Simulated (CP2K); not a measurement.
# C3H7N (azetidine) at PBE0/TZV2P-MOLOPT-PBE0-GTH (core potential)

Aim: the energy change on altering one bond length of C3H7N (azetidine) at PBE0/TZV2P-MOLOPT-PBE0-GTH (core potential), from 2 runs. 

The calculation is run with CP2K 2026.2.

1 further run of the same task is left out (set aside as unsound or not needed).

**1. The system as given**

C3H7N has 11 atoms, charge 0, and is taken as a singlet. SMILES: `C1CNC1`. The shape is that of a PBE0-D4/def2-TZVP optimisation.

Bond lengths: C1–C2 1.537 Å, C2–N3 1.472 Å, C1–C4 1.537 Å, N3–C4 1.472 Å, C1–H5 1.090 Å, C1–H6 1.089 Å, C2–H7 1.099 Å, C2–H8 1.093 Å, N3–H9 1.012 Å, C4–H10 1.099 Å, C4–H11 1.093 Å. Some angles: C1–C2–N3 88.6°, C2–C1–C4 85.6°, C2–N3–C4 90.4°, C1–C4–N3 88.6°, C1–C2–H7 111.6°, C1–C2–H8 118.0°, N3–C2–H7 114.1°, N3–C2–H8 114.8°, C2–C1–H5 112.1°, C2–C1–H6 117.8°.

**2. A single-point energy at PBE0/TZV2P-MOLOPT-PBE0-GTH (core potential)**

File job.inp:

```
&force_eval
  method QS
  &dft
    basis_set_file_name BASIS_MOLOPT_UZH
    basis_set_file_name BASIS_ADMM_UZH
    potential_file_name POTENTIAL_UZH
    ! Quickstep
    &qs
      method GPW
      eps_default 1.0E-10
    &end qs
    ! real-space grids
    &mgrid
      cutoff 400
      rel_cutoff 50
      ngrids 4
    &end mgrid
    ! isolated system
    &poisson
      periodic NONE
      poisson_solver MULTIPOLE
    &end poisson
    ! self-consistent field
    &scf
      scf_guess ATOMIC
      eps_scf 1.0E-06
      max_scf 100
      added_mos 3
      &diagonalization
        algorithm STANDARD
      &end diagonalization
      &mixing
        method DIRECT_P_MIXING
        alpha 0.4
      &end mixing
    &end scf
    ! exchange and correlation
    &xc
      &xc_functional
        &pbe
          scale_x 0.75
          scale_c 1.0
        &end pbe
      &end xc_functional
      ! exact exchange
      &hf
        fraction 0.25
        &screening
          eps_schwarz 1.0E-09
        &end screening
        &memory
          max_memory 1050
        &end memory
      &end hf
    &end xc
    &auxiliary_density_matrix_method
      admm_type ADMMS
      exch_correction_func PBEX
    &end auxiliary_density_matrix_method
    ! extra output
    &print
      &moments
        periodic F
        reference COM
        max_moment 1
      &end moments
      &mo ON
        energies T
        occupation_numbers T
        ndigits 6
        &each
          qs_scf 0
        &end each
        add_last NUMERIC
      &end mo
      &hirshfeld OFF
      &end hirshfeld
    &end print
  &end dft
  ! atoms, cell and kinds
  &subsys
    ! vacuum box
    &cell
      abc 9.8 9.6 10.3
      periodic NONE
    &end cell
    &coord
      SCALED T
      C    0.42736582   0.52478438   0.45039806
      C    0.43767908   0.44087396   0.57704951
      N    0.56443827   0.37822396   0.52749515
      C    0.58021684   0.49348542   0.43451748
      H    0.36560663   0.47184688   0.37751262
      H    0.39638316   0.63346562   0.45719903
      H    0.45238112   0.50913229   0.66153010
      H    0.35637296   0.36653438   0.59889126
      H    0.64069745   0.36669896   0.59283689
      H    0.64362704   0.57972187   0.47029126
      H    0.61680459   0.46266042   0.33846990
    &end coord
    &kind C
      basis_set ORB TZV2P-MOLOPT-PBE0-GTH-q4
      basis_set AUX_FIT admm-tzp-q4
      potential GTH-PBE0-q4
    &end kind
    &kind N
      basis_set ORB TZV2P-MOLOPT-PBE0-GTH-q5
      basis_set AUX_FIT admm-tzp-q5
      potential GTH-PBE0-q5
    &end kind
    &kind H
      basis_set ORB TZV2P-MOLOPT-PBE0-GTH-q1
      basis_set AUX_FIT admm-tzp-q1
      potential GTH-PBE0-q1
    &end kind
  &end subsys
&end force_eval

&global
  project job
  run_type ENERGY
  print_level MEDIUM
&end global
```

On the command line:

```sh
OMP_NUM_THREADS=1 cp2k.psmp -i job.inp > job.out 2>&1
```

Log:

```text
CP2K| version string:                                       CP2K version 2026.2
[...]
 GLOBAL| Method name                                                        CP2K
[...]
 GLOBAL| Run type                                                         ENERGY
[...]
 DFT| Spin restricted Kohn-Sham (RKS) calculation                            RKS
 DFT| Multiplicity                                                             1
[...]
 DFT| Charge                                                                   0
[...]
 FUNCTIONAL| PBE:
 QS| Method:                                                                 GPW
[...]
 QS| Density cutoff [a.u.]:                                                200.0
[...]
 QS| Relative density cutoff [a.u.]:                                        25.0
[...]
                             - Atoms:                                         11
[...]
                             - Spherical basis functions:                    214
[...]
 Number of electrons:                                                         24
[...]
     1 P_Mix/Diag. 0.40E+00    4.9     1.65977442       -28.1601169859 -2.82E+01
[...]
    15 DIIS/Diag.  0.10E-05    2.7     0.00000097       -31.1404368880 -2.77E-12
  *** SCF run converged in    15 steps ***
[...]
  Overlap energy of the core charge distribution:               0.00000205001262
  Self energy of the core charge distribution:                -74.48403319307637
  Core Hamiltonian energy:                                     23.39716868265361
  Hartree energy:                                              30.28273594603824
  Exchange-correlation energy:                                 -7.96207467796614
  Hartree-Fock Exchange energy:                                -2.37423569566622
  Total energy:                                               -31.14043688800426
[...]
                     Mulliken Population Analysis
 #  Atom  Element  Kind  Atomic population                           Net charge
       1     C        1          4.099895                             -0.099895
       2     C        1          4.015675                             -0.015675
       3     N        2          5.210825                             -0.210825
       4     C        1          4.015474                             -0.015474
       5     H        3          0.944087                              0.055913
       6     H        3          0.947473                              0.052527
       7     H        3          0.969017                              0.030983
       8     H        3          0.948557                              0.051443
       9     H        3          0.931630                              0.068370
      10     H        3          0.968811                              0.031189
      11     H        3          0.948555                              0.051445
 # Total charge                             24.000000                 -0.000000
[...]
  Dipole moment [Debye]
    X=  0.1821136E+00 Y=  0.1157942E+01 Z=  0.5653163E+00  Total=      1.3013756
 ENERGY| Total FORCE_EVAL ( QS ) energy [hartree]            -31.140436888004256
[...]
```

Run time: 45 s. Hardware: 1 thread of Arm Neoverse V1, shared host; peak memory 0.95 GiB.

**3. The distorted shape at the same level**

File job.inp:

```
&GLOBAL
  PROJECT_NAME job
  RUN_TYPE ENERGY
  PRINT_LEVEL MEDIUM
&END GLOBAL
&FORCE_EVAL
  METHOD Quickstep
  &DFT
    BASIS_SET_FILE_NAME BASIS_MOLOPT_UZH
    BASIS_SET_FILE_NAME BASIS_ADMM_UZH
    POTENTIAL_FILE_NAME POTENTIAL_UZH
    &QS
      METHOD GPW
      EPS_DEFAULT 1.0E-10
    &END QS
    &MGRID
      CUTOFF 400
      REL_CUTOFF 50
      NGRIDS 4
    &END MGRID
    &POISSON
      PERIODIC NONE
      POISSON_SOLVER MULTIPOLE
    &END POISSON
    &SCF
      SCF_GUESS ATOMIC
      EPS_SCF 1.0E-06
      MAX_SCF 150
      ADDED_MOS 3
      &DIAGONALIZATION
        ALGORITHM STANDARD
      &END DIAGONALIZATION
      &MIXING
        METHOD DIRECT_P_MIXING
        ALPHA 0.4
      &END MIXING
    &END SCF
    &XC
      &XC_FUNCTIONAL
        &PBE
          SCALE_X 0.75
          SCALE_C 1.0
        &END PBE
      &END XC_FUNCTIONAL
      &HF
        FRACTION 0.25
        &SCREENING
          EPS_SCHWARZ 1.0E-09
        &END SCREENING
        &MEMORY
          MAX_MEMORY 1050
        &END MEMORY
      &END HF
    &END XC
    &AUXILIARY_DENSITY_MATRIX_METHOD
      ADMM_TYPE ADMMS
      EXCH_CORRECTION_FUNC PBEX
    &END AUXILIARY_DENSITY_MATRIX_METHOD
    &PRINT
      &MOMENTS
        PERIODIC F
        REFERENCE COM
        MAX_MOMENT 1
      &END MOMENTS
      &MO ON
        ENERGIES T
        OCCUPATION_NUMBERS T
        NDIGITS 6
        &EACH
          QS_SCF 0
        &END EACH
        ADD_LAST NUMERIC
      &END MO
      &HIRSHFELD OFF
      &END HIRSHFELD
    &END PRINT
  &END DFT
  &SUBSYS
    &CELL
      ABC 9.9 9.7 10.3
      PERIODIC NONE
    &END CELL
    &COORD
      C     -0.575906     0.582836    -0.531708
      C     -0.474836    -0.222704     0.772802
      N      0.767404    -0.824144     0.262392
      C      0.922034     0.282366    -0.695278
      H     -1.181146     0.074636    -1.282428
      H     -0.879536     1.626176    -0.461658
      H     -0.330756     0.432576     1.642952
      H     -1.391130    -1.043390     1.031510
      H      1.514744    -0.934784     0.935412
      H      1.543454     1.110236    -0.326808
      H      1.280594    -0.013554    -1.684568
    &END COORD
    &TOPOLOGY
      &CENTER_COORDINATES
      &END CENTER_COORDINATES
    &END TOPOLOGY
    &KIND C
      BASIS_SET ORB TZV2P-MOLOPT-PBE0-GTH-q4
      BASIS_SET AUX_FIT admm-tzp-q4
      POTENTIAL GTH-PBE0-q4
    &END KIND
    &KIND N
      BASIS_SET ORB TZV2P-MOLOPT-PBE0-GTH-q5
      BASIS_SET AUX_FIT admm-tzp-q5
      POTENTIAL GTH-PBE0-q5
    &END KIND
    &KIND H
      BASIS_SET ORB TZV2P-MOLOPT-PBE0-GTH-q1
      BASIS_SET AUX_FIT admm-tzp-q1
      POTENTIAL GTH-PBE0-q1
    &END KIND
  &END SUBSYS
&END FORCE_EVAL
```

On the command line:

```sh
OMP_NUM_THREADS=1 cp2k.psmp -i job.inp > job.out 2>&1
```

Log:

```text
CP2K| version string:                                       CP2K version 2026.2
[...]
 GLOBAL| Method name                                                        CP2K
[...]
 GLOBAL| Run type                                                         ENERGY
[...]
 DFT| Spin restricted Kohn-Sham (RKS) calculation                            RKS
 DFT| Multiplicity                                                             1
[...]
 DFT| Charge                                                                   0
[...]
 FUNCTIONAL| PBE:
 QS| Method:                                                                 GPW
[...]
 QS| Density cutoff [a.u.]:                                                200.0
[...]
 QS| Relative density cutoff [a.u.]:                                        25.0
[...]
                             - Atoms:                                         11
[...]
                             - Spherical basis functions:                    214
[...]
 Number of electrons:                                                         24
[...]
     1 P_Mix/Diag. 0.40E+00    4.9     1.61946989       -28.1345084476 -2.81E+01
[...]
    16 DIIS/Diag.  0.17E-06    2.8     0.00000017       -31.1283969194 -9.13E-13
  *** SCF run converged in    16 steps ***
[...]
  Overlap energy of the core charge distribution:               0.00000172735262
  Self energy of the core charge distribution:                -74.48403319307637
  Core Hamiltonian energy:                                     23.24632668793939
  Hartree energy:                                              30.39267978588667
  Exchange-correlation energy:                                 -7.92320806701442
  Hartree-Fock Exchange energy:                                -2.36016386051327
  Total energy:                                               -31.12839691942538
[...]
                     Mulliken Population Analysis
 #  Atom  Element  Kind  Atomic population                           Net charge
       1     C        1          4.093620                             -0.093620
       2     C        1          4.042200                             -0.042200
       3     N        2          5.200804                             -0.200804
       4     C        1          4.015951                             -0.015951
       5     H        3          0.941597                              0.058403
       6     H        3          0.947068                              0.052932
       7     H        3          0.959498                              0.040502
       8     H        3          0.952798                              0.047202
       9     H        3          0.930361                              0.069639
      10     H        3          0.968199                              0.031801
      11     H        3          0.947904                              0.052096
 # Total charge                             24.000000                 -0.000000
[...]
  Dipole moment [Debye]
    X=  0.3350675E+00 Y=  0.1243181E+01 Z=  0.4718862E+00  Total=      1.3712933
 ENERGY| Total FORCE_EVAL ( QS ) energy [hartree]            -31.128396919425381
[...]
```

It took 48 s on 1 thread of Arm Neoverse V1, shared host; peak memory 0.94 GiB.

**4. Summary of results**

Level: PBE0/TZV2P-MOLOPT-PBE0-GTH (core potential).

```
                                                         quantity         value
                                        first shape: total energy  -31.14044 Eh
                                       first shape: dipole moment        1.30 D
                                         first shape: HOMO energy      -6.40 eV
                                         first shape: LUMO energy       2.05 eV
                                       first shape: HOMO–LUMO gap       8.46 eV
                                    distorted shape: total energy  -31.12840 Eh
                                   distorted shape: dipole moment        1.37 D
                                     distorted shape: HOMO energy      -6.42 eV
                                     distorted shape: LUMO energy       2.03 eV
                                   distorted shape: HOMO–LUMO gap       8.45 eV
energy change with the C2–H8 bond stretched from 1.093 to 1.257 Å      0.328 eV
```

In words: With the C2–H8 bond stretched from 1.093 to 1.257 Å the energy rises by 0.33 eV (7.6 kcal/mol).
